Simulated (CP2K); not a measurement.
# MNDO run of CH5OSi (SMILES [CH2]O[SiH3])

Aim: the vertical electron affinity of CH5OSi at MNDO, from 2 runs. The job is set up through an ASE script.

Program for the calculation: CP2K 2026.2.

3 further runs of the same task are left out: 1 that didn't finish, 2 set aside as unsound or not needed.

### Step 1. The molecule

The species is CH5OSi (8 atoms), meant as a doublet with charge 0. As SMILES, `[CH2]O[SiH3]`. The shape is that of a GFN2-xTB optimisation. This is one conformer, not always the lowest.

Bond lengths: C1–O2 1.332 Å, O2–Si3 1.623 Å, C1–H4 1.072 Å, C1–H5 1.073 Å, Si3–H6 1.463 Å, Si3–H7 1.461 Å, Si3–H8 1.461 Å. Angles: C1–O2–Si3 139.9°, O2–C1–H4 116.8°, O2–C1–H5 120.2°, O2–Si3–H6 111.7°, O2–Si3–H7 104.7°, O2–Si3–H8 104.9°, H4–C1–H5 122.5°, H6–Si3–H7 111.2°, H6–Si3–H8 111.3°, H7–Si3–H8 112.7°.

### Step 2. Energy and forces at MNDO

File job.py:

```python
import numpy as np
from ase import Atoms
from ase.calculators.cp2k import CP2K

atoms = Atoms(['C', 'O', 'Si', 'H', 'H', 'H', 'H', 'H'],
              positions=[(-0.581920, 0.826180, -1.214720),
                         (-0.012450, -0.205200, -0.592390),
                         (0.424400, -0.667790, 0.900730),
                         (-0.643270, 0.771430, -2.283780),
                         (-0.837430, 1.712660, -0.667600),
                         (0.108040, 0.354200, 1.898660),
                         (1.865790, -0.892550, 0.813090),
                         (-0.323150, -1.898940, 1.146010)])
atoms.set_cell([18.7, 19.6, 20.2])
atoms.center()
cp2k_input = """
&FORCE_EVAL
    METHOD Quickstep
    &DFT
        MULTIPLICITY 2
        SPIN_POLARIZED T
        &QS
            METHOD MNDO
            EPS_DEFAULT 1.0E-10
            &SE
                &COULOMB
                    CUTOFF [angstrom] 50
                    RC_RANGE [angstrom] 0
                &END COULOMB
                &EXCHANGE
                    CUTOFF [angstrom] 50
                    RC_RANGE [angstrom] 0
                &END EXCHANGE
            &END SE
        &END QS
        &POISSON
            PERIODIC NONE
            POISSON_SOLVER ANALYTIC
        &END POISSON
        &SCF
            SCF_GUESS ATOMIC
            EPS_SCF 1.0E-07
            MAX_SCF 150
            &DIAGONALIZATION
                ALGORITHM STANDARD
            &END DIAGONALIZATION
            &MIXING
                METHOD DIRECT_P_MIXING
                ALPHA 0.4
            &END MIXING
        &END SCF
        &PRINT
            &MOMENTS
                PERIODIC F
                REFERENCE COM
                MAX_MOMENT 1
            &END MOMENTS
            &MO ON
                ENERGIES T
                OCCUPATION_NUMBERS T
                NDIGITS 6
                &EACH
                    QS_SCF 0
                &END EACH
                ADD_LAST NUMERIC
            &END MO
            &HIRSHFELD OFF
            &END HIRSHFELD
        &END PRINT
    &END DFT
    &SUBSYS
    &END SUBSYS
&END FORCE_EVAL
"""
cp2k = CP2K(command="cp2k.psmp -s", label="gas", inp=cp2k_input, basis_set=None, basis_set_file=None, potential_file=None, pseudo_potential=None, xc=None, cutoff=None, max_scf=None, charge=None, uks=False,
            force_eval_method=None, print_level="LOW", poisson_solver=None, stress_tensor=False)
atoms.calc = cp2k
e = atoms.get_potential_energy()
f = atoms.get_forces()
print(f"energy = {e:.6f} eV")
print("forces (eV/angstrom):")
for s, v in zip(atoms.get_chemical_symbols(), f):
    print(f"{s:2s} {v[0]:10.5f} {v[1]:10.5f} {v[2]:10.5f}")
```

On the command line:

```console
$ OMP_NUM_THREADS=1 python job.py
```

Standard output:

```text
energy = -608.824470 eV
forces (eV/angstrom):
C     0.78213   -1.21971    0.77868
O    -0.74430    1.07104   -1.42478
Si    0.59124   -0.74355    1.71374
H    -0.12945    0.01145   -0.59561
H    -0.22459    0.54353    0.30542
H     0.31800   -1.02947   -1.01044
H    -1.37632    0.18628    0.28165
H     0.78329    1.18042   -0.04866
```

gas.out, shortened:

```text
CP2K| version string:                                       CP2K version 2026.2
[...]
 GLOBAL| Method name                                                        CP2K
[...]
 GLOBAL| Run type                                                   ENERGY_FORCE
[...]
 *** WARNING in qs_kind_types.F:2264 :: Information provided in the input ***
 *** file regarding BASIS for KIND <C> will be ignored!                   ***
 *** WARNING in qs_kind_types.F:2264 :: Information provided in the input ***
 *** file regarding BASIS for KIND <O> will be ignored!                   ***
 *** WARNING in qs_kind_types.F:2264 :: Information provided in the input ***
 *** file regarding BASIS for KIND <Si> will be ignored!                  ***
 *** WARNING in qs_kind_types.F:2264 :: Information provided in the input ***
 *** file regarding BASIS for KIND <H> will be ignored!                   ***
[...]
  *** SCF run converged in    20 steps ***
[...]
 SE_DIPOLE| Moment [Debye]          0.05160318      -0.63916132      -0.75597454
 SE_DIPOLE| Derivative [a.u.]       0.00000000       0.00000000       0.00000000
 ENERGY| Total FORCE_EVAL ( QS ) energy [hartree]            -22.373888573922546
[...]
```

Wall time 1.8 s (1 thread of Intel Xeon Platinum 8488C (Sapphire Rapids), shared host); peak memory 0.19 GiB.

### Step 3. The singlet anion, same level

File run.py:

```python
import numpy as np
from ase import Atoms
from ase.calculators.cp2k import CP2K

atoms = Atoms(['C', 'O', 'Si', 'H', 'H', 'H', 'H', 'H'],
              positions=[(-0.581920, 0.826180, -1.214720),
                         (-0.012450, -0.205200, -0.592390),
                         (0.424400, -0.667790, 0.900730),
                         (-0.643270, 0.771430, -2.283780),
                         (-0.837430, 1.712660, -0.667600),
                         (0.108040, 0.354200, 1.898660),
                         (1.865790, -0.892550, 0.813090),
                         (-0.323150, -1.898940, 1.146010)])
atoms.set_cell([18.7, 19.6, 20.2])
atoms.center()
inp = """
&FORCE_EVAL
   METHOD Quickstep
   &DFT
      CHARGE -1
      &QS
         METHOD MNDO
         EPS_DEFAULT 1.0E-10
         &SE
            &COULOMB
               CUTOFF [angstrom] 50
               RC_RANGE [angstrom] 0
            &END COULOMB
            &EXCHANGE
               CUTOFF [angstrom] 50
               RC_RANGE [angstrom] 0
            &END EXCHANGE
         &END SE
      &END QS
      # isolated system
      &POISSON
         PERIODIC NONE
         POISSON_SOLVER ANALYTIC
      &END POISSON
      &SCF
         SCF_GUESS ATOMIC
         EPS_SCF 1.0E-07
         MAX_SCF 80
         ADDED_MOS 8
         &DIAGONALIZATION
            ALGORITHM STANDARD
         &END DIAGONALIZATION
         &MIXING
            METHOD DIRECT_P_MIXING
            ALPHA 0.4
         &END MIXING
      &END SCF
      &PRINT
         &MOMENTS
            PERIODIC F
            REFERENCE COM
            MAX_MOMENT 1
         &END MOMENTS
         &MO ON
            ENERGIES T
            OCCUPATION_NUMBERS T
            NDIGITS 6
            &EACH
               QS_SCF 0
            &END EACH
            ADD_LAST NUMERIC
         &END MO
         &HIRSHFELD OFF
         &END HIRSHFELD
      &END PRINT
   &END DFT
   &SUBSYS
   &END SUBSYS
&END FORCE_EVAL
"""
calc = CP2K(command="cp2k.psmp -s", label="run", inp=inp, basis_set=None, basis_set_file=None, potential_file=None, pseudo_potential=None, xc=None, cutoff=None, max_scf=None, charge=None, uks=False,
            force_eval_method=None, print_level="LOW", poisson_solver=None, stress_tensor=False)
atoms.calc = calc
e = atoms.get_potential_energy()
f = atoms.get_forces()
print(f"energy = {e:.6f} eV")
print("forces (eV/angstrom):")
for s, v in zip(atoms.get_chemical_symbols(), f):
    print(f"{s:2s} {v[0]:10.5f} {v[1]:10.5f} {v[2]:10.5f}")
```

On the command line:

```console
$ OMP_NUM_THREADS=1 python run.py
```

Standard output:

```text
energy = -607.372780 eV
forces (eV/angstrom):
C    -0.69598    1.08060   -0.21817
O     1.27004   -2.26740    1.58160
Si   -0.78607    1.29896   -1.45059
H    -0.00561    0.05689   -0.36720
H    -0.10125    0.43010    0.18600
H     0.38610   -1.01767   -0.49742
H    -0.82072   -0.16386    0.51340
H     0.75349    0.58238    0.25239
```

run.out, shortened:

```text
CP2K| version string:                                       CP2K version 2026.2
[...]
 GLOBAL| Method name                                                        CP2K
[...]
 GLOBAL| Run type                                                   ENERGY_FORCE
[...]
 *** WARNING in qs_kind_types.F:2264 :: Information provided in the input ***
 *** file regarding BASIS for KIND <C> will be ignored!                   ***
 *** WARNING in qs_kind_types.F:2264 :: Information provided in the input ***
 *** file regarding BASIS for KIND <O> will be ignored!                   ***
 *** WARNING in qs_kind_types.F:2264 :: Information provided in the input ***
 *** file regarding BASIS for KIND <Si> will be ignored!                  ***
 *** WARNING in qs_kind_types.F:2264 :: Information provided in the input ***
 *** file regarding BASIS for KIND <H> will be ignored!                   ***
[...]
 *** WARNING in qs_environment.F:2210 :: More added MOs requested than     ***
[... 2 lines left out ...]
 *** warning.                                                              ***
[...]
  *** SCF run converged in    27 steps ***
[...]
 SE_DIPOLE| Moment [Debye]         -1.88938123       2.30484759      -3.98716944
 SE_DIPOLE| Derivative [a.u.]       0.00000000       0.00000000       0.00000000
 ENERGY| Total FORCE_EVAL ( QS ) energy [hartree]            -22.320539929675764
[...]
```

Wall time 2 s (1 thread of Intel Xeon Platinum 8488C (Sapphire Rapids), shared host); peak memory 0.19 GiB.

### Step 4. Summary of results

Level: MNDO.

```
                                          quantity           value
                      doublet CH5OSi: total energy    -22.37389 Eh
                     doublet CH5OSi: dipole moment          0.99 D
doublet CH5OSi: HOMO energy (highest over α and β)        -8.36 eV
                 doublet CH5OSi: heat of formation  -48.3 kcal/mol
                       singlet anion: total energy    -22.32054 Eh
                        singlet anion: HOMO energy         0.82 eV
                        singlet anion: LUMO energy         6.94 eV
                      singlet anion: HOMO–LUMO gap         6.12 eV
                  singlet anion: heat of formation  -14.8 kcal/mol
 vertical electron affinity (to the singlet anion)       -1.452 eV
```

The anion lies 1.45 eV (140 kJ/mol) above the neutral: the electron isn't bound at this level. The HOMO (singlet anion) lies at positive energy, 0.82 eV: the electron is unbound at this level or held by a compact basis; values depend on the basis.
